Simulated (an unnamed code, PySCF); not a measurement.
Species: C₃H₆O, charge 0, multiplicity 1. SMILES: C(=O)CC
Coordinates optimised at B3LYP-D3(BJ)/def2-TZVP (unnamed code):
```
C
H 1 1.0974
H 1 1.0974 2 104.64
C 1 1.5046 2 106.76 3 -112.95
O 4 1.2036 1 124.95 2 -124.25
H 4 1.1116 5 120.34 1 -180.00
C 1 1.5207 2 111.77 3 121.15
H 7 1.0900 1 110.90 2 -178.90
H 7 1.0900 8 107.31 1 121.26
H 7 1.0903 8 108.46 9 116.98
```


Quantity: enthalpy of formation at 298 K (from the atomisation energy, B3LYP-D3(BJ)/def2-TZVP harmonic zero-point and thermal terms from PySCF, and the atoms' enthalpies of formation in the G2/97 table; no spin-orbit terms, and no core term in the frozen-core levels), in kcal/mol. Correlated levels leave the core frozen unless marked. Open shells are spin-unrestricted. Spin-orbit coupling is left out. Non-relativistic. The coupled-cluster limit lacks core correlation, which all-electron functionals hold. CBS marks a two-point X^-3 extrapolation of the correlation energy; Hartree-Fock from the larger set. The bracket is a focal-point correction in the basis named.

| level | program | enthalpy of formation at 298 K (kcal/mol) |
|---|---|---|
| HF/cc-pVDZ | unnamed code | 224.2 |
| HF/aug-cc-pVQZ | unnamed code | 211.7 |

What does RI-MP2/CBS(aug-cc-pVTZ,aug-cc-pVQZ)+[CCSD(T)-MP2]/aug-cc-pVTZ (unnamed code) give?

-43.8 kcal/mol, so HF/aug-cc-pVQZ differs from it by 255.5 kcal/mol.
